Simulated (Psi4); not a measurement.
# UB3LYP/6-31G(d) (spherical functions) run of BNH3O (SMILES N[B]O)

What is the vertical electron affinity of BNH3O at UB3LYP/6-31G* (spherical functions)? 

Program for the calculation: Psi4 1.11.

3 further runs of the same task are left out: 1 that didn't finish, 2 set aside as unsound or not needed.

## (1) The molecule

BNH3O has 6 atoms, charge 0, and is taken as a doublet. As SMILES, `N[B]O`. Geometry: relaxed at PBE0-D4/def2-TZVP. This is one conformer, not always the lowest.

Bond lengths: N1–B2 1.390 Å, B2–O3 1.359 Å, N1–H4 1.002 Å, N1–H5 1.010 Å, O3–H6 0.958 Å. Angles: N1–B2–O3 122.6°, B2–N1–H4 122.8°, B2–N1–H5 122.6°, B2–O3–H6 113.3°, H4–N1–H5 114.6°.

## (2) A single-point energy at UB3LYP/6-31G(d) (spherical functions)

calc.py reads:

```python
import psi4

psi4.set_memory('1600 MB')
psi4.set_num_threads(1)
psi4.set_output_file('output.dat', False)

mol = psi4.geometry("""
0 2
N     -0.781300     0.184600    -0.560400
B      0.032600    -0.490400     0.341500
O      1.270200    -0.047100     0.684600
H     -1.694900    -0.139800    -0.815500
H     -0.498900     1.042700    -1.012000
H      1.714300    -0.614000     1.315700
symmetry c1
no_reorient
no_com
""")

psi4.set_options({
    'reference': 'uks',
    'puream': True,
    'e_convergence': 1e-09,
    'd_convergence': 1e-08,
    'scf_type': 'pk',
    'dft_radial_points': 99,
    'dft_spherical_points': 590,
    'maxiter': 200,
})

E = psi4.energy("b3lyp/6-31G*", molecule=mol)
print(f'total energy {E:.8f} hartree = {E * 27.211386:.5f} eV')
```

Launch:

```bash
$ python calc.py
```

output.dat:

```text
[...]
  Running in c1 symmetry.
[...]
  Nuclear repulsion =   61.438460054717602
[...]
  Multiplicity = 2
[...]
  Nalpha       = 12
  Nbeta        = 11
[...]
    Number of basis functions: 48
[...]
   @UKS iter   1:  -156.32334853603857   -1.82864e-01   1.81152e-02 ADIIS/DIIS
[...]
   @UKS iter  12:  -156.63427639686873   -2.24532e-12   4.47230e-09 DIIS
[...]
   @S^2 Observed:                7.517049758E-01
[...]
    Orbital Energies [Eh]
    ---------------------
    Alpha Occupied:
       1A    -19.144649     2A    -14.307531     3A     -6.758557
       4A     -1.015131     5A     -0.853848     6A     -0.558897
       7A     -0.497999     8A     -0.456396     9A     -0.397111
      10A     -0.354478    11A     -0.261613    12A     -0.170008
    Alpha Virtual:
      13A      0.072509    14A      0.083879    15A      0.104211
      16A      0.155856    17A      0.256589    18A      0.298516
      19A      0.442685    20A      0.462168    21A      0.571636
      22A      0.607075    23A      0.715518    24A      0.754587
      25A      0.797674    26A      0.875286    27A      0.916836
[...]
  @UKS Final Energy:  -156.63427639686873
   => Energetics <=
    Nuclear Repulsion Energy =             61.4384600547176021
    One-Electron Energy =                -334.7595900152699642
    Two-Electron Energy =                 133.4794368896781691
    DFT Exchange-Correlation Energy =     -16.7925833259945385
    Empirical Dispersion Energy =           0.0000000000000000
    VV10 Nonlocal Energy =                  0.0000000000000000
    Total Energy =                       -156.6342763968687279
[...]
 Multipole Moments:
 ------------------------------------------------------------------------------------
     Multipole            Electronic (a.u.)      Nuclear  (a.u.)        Total (a.u.)
 ------------------------------------------------------------------------------------
 L = 1.  Multiply by 2.5417464519 to convert [e a0] to [Debye]
 Dipole X            :         -8.4174068            8.2694415           -0.1479653
 Dipole Y            :          2.3573671           -2.3578113           -0.0004442
 Dipole Z            :         -5.2740424            5.1961799           -0.0778624
 Magnitude           :                                                    0.1672019
[...]
```

Standard output:

```text
total energy -156.63427640 hartree = -4262.23576 eV
```

Wall time 21 s (1 thread of Intel Xeon Platinum 8259CL at 2.50GHz (Skylake/Cascade Lake), shared host); peak memory 0.66 GiB.

## (3) The singlet anion: energy and gradient at B3LYP/6-31G(d) (spherical functions)

bh3no.dat reads:

```
memory 1.6 GB

molecule {
  -1 1
  N
  B 1 1.389778
  O 2 1.358634 1 122.60686
  H 1 1.002485 2 122.79799 3 -179.99139
  H 1 1.009964 4 114.58081 2 179.99525
  H 3 0.957542 2 113.31232 1 179.99832
  symmetry c1
}

set {
  puream               true
  e_convergence        1e-09
  d_convergence        1e-08
  scf_type             pk
  dft_radial_points    99
  dft_spherical_points 590
}

e, wfn = gradient('b3lyp/6-31G*', return_wfn=True)
oeprop(wfn, 'WIBERG_LOWDIN_INDICES', 'DIPOLE', 'MAYER_INDICES', title='B3LYP')
```

Launch:

```bash
$ psi4 bh3no.dat bh3no.out -n 1
```

bh3no.out:

```text
[...]
  Running in c1 symmetry.
[...]
  Nuclear repulsion =   61.438458068209485
[...]
  Multiplicity = 1
[...]
  Nalpha       = 12
  Nbeta        = 12
[...]
    Number of basis functions: 48
[...]
   @RKS iter   1:  -156.10132650283771    3.91581e-02   2.03792e-02 ADIIS/DIIS
[...]
   @RKS iter  12:  -156.55484441101666   -6.25278e-13   3.99466e-09 DIIS
[...]
    Orbital Energies [Eh]
    ---------------------
    Doubly Occupied:
       1A    -18.879700     2A    -14.048068     3A     -6.423923
       4A     -0.751480     5A     -0.597990     6A     -0.302288
       7A     -0.240187     8A     -0.191751     9A     -0.129895
      10A     -0.095283    11A     -0.009516    12A      0.177097
[...]
  @RKS Final Energy:  -156.55484441101666
   => Energetics <=
    Nuclear Repulsion Energy =             61.4384580682094850
    One-Electron Energy =                -340.7677183317428558
    Two-Electron Energy =                 139.7974049858208900
    DFT Exchange-Correlation Energy =     -17.0229891333042183
    Empirical Dispersion Energy =           0.0000000000000000
    VV10 Nonlocal Energy =                  0.0000000000000000
    Total Energy =                       -156.5548444110166599
[...]
  -Total Gradient:
     Atom            X                  Y                   Z
    ------   -----------------  -----------------  -----------------
       1       -0.000000411919     0.013731382345     0.018237720096
       2       -0.000012314539    -0.111651620625    -0.054186185165
       3        0.000005460747     0.084229476619     0.000080251013
       4        0.000003668516    -0.000582567552    -0.002899622845
       5        0.000002698664     0.028907390162     0.029896875514
       6        0.000000889792    -0.014627678422     0.008867497978
[...]
 Multipole Moments:
 ------------------------------------------------------------------------------------
     Multipole            Electronic (a.u.)      Nuclear  (a.u.)        Total (a.u.)
 ------------------------------------------------------------------------------------
 L = 1.  Multiply by 2.5417464519 to convert [e a0] to [Debye]
 Dipole X            :         -0.0000047           -0.0000461           -0.0000509
 Dipole Y            :         -0.8573494           -0.1248439           -0.9821934
 Dipole Z            :          1.3050961           -1.6246418           -0.3195457
 Magnitude           :                                                    1.0328665
[...]
```

Wall time 14 s (1 thread of Intel Xeon Platinum 8259CL at 2.50GHz (Skylake/Cascade Lake), shared host); peak memory 0.66 GiB.

## (4) Outcome

At UB3LYP/6-31G* (spherical functions):

| quantity | value |
| --- | --- |
| doublet BNH3O: total energy | -156.63428 Eh |
| doublet BNH3O: dipole moment | 0.42 D |
| doublet BNH3O: HOMO energy (highest over α and β) | -4.63 eV |
| doublet BNH3O: LUMO energy (lowest over α and β) | -0.44 eV |
| doublet BNH3O: ⟨S²⟩ | 0.752 |
| singlet anion: total energy | -156.55484 Eh |
| singlet anion: HOMO energy | 4.82 eV |
| singlet anion: LUMO energy | 8.10 eV |
| singlet anion: HOMO–LUMO gap (to an unbound level, set by the basis) | 3.28 eV |
| singlet anion: largest force on an atom | 6.382 eV/Å |
| vertical electron affinity (to the singlet anion) | -2.161 eV |

The anion lies 2.16 eV (50 kcal/mol) above the neutral: the electron isn't bound at this level, and such a value depends on the basis. Without diffuse functions anions come out too high. The HOMO (singlet anion) lies at positive energy, 4.82 eV; only total energies tell whether the electron is bound.
